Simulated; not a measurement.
The input, for the program:

```yaml
crystal:
  periodic: [false, false, false]
  atoms:
    - {symbol: Si, position_ang: [0.000000, 0.000000, 0.000000]}
    - {symbol: As, position_ang: [0.000000, 0.000000, 5.015000]}
basis:
  gaussian: {orbitals: cc-pVDZ, occupation: {up: {"A1": 13, "A2": 1, "B1": 5, "B2": 5}, down: {"A1": 13, "A2": 1, "B1": 4, "B2": 4}}}
total_charge: 1
magnetization: {spin_polarized: false, initial_magnetization: 2}
correlation: {method: fci, electrons: outside_noble_gas}
```

```sh
$ dft run in.yaml --threads 2 --pin off --events-out ev --progress --plain --max-ram 24576MiB --backend cuda --devices 0, --max-vram 18GiB
```

Output:

```
809 factors; integrals over basis functions are off by at most 1.4e-7 eV
mean field evaluation 1: about -68635.0305 eV, gradient 1.9e1 eV
mean field evaluation 2: about -68641.3888 eV, gradient 1.2e1 eV
mean field evaluation 4: about -68644.4876 eV, gradient 7.9e-2 eV
mean field evaluation 8: about -68644.4947 eV, gradient 1.3e-6 eV
mean field -68644.49468234 eV, -2522.6386506662 hartree, gradient 1.2e-6 eV, S^2 2.000000; 0 other end points of the search recorded, 0 dependent functions left out
mean field evaluation 16: about -68642.7807 eV, gradient 1.1e1 eV
mean field evaluation 32: about -68647.1794 eV, gradient 4.5e-1 eV
unrestricted determinant -68647.19570608 eV, -2522.7379114581 hartree, S^2 3.0133
19 core orbitals not correlated: weight in the atoms' cores, before any rotation towards them, 1.000 or more for the frozen orbitals, at most 0.000 for the correlated occupied ones
reference -68644.49468234 eV, -2522.6386506662 hartree; 5, 3 occupied and 21, 23 virtual orbitals, 809 factors
state -68650.56796067 eV, -2522.8618395285 hartree
Total energy: -68650.56796067 eV, -2522.8618395285 hartree
```

Ran on 2 threads of AMD EPYC 7R13 with a shared H100 80 GB, shared host: 15 s wall, 0.78 GiB peak host memory.
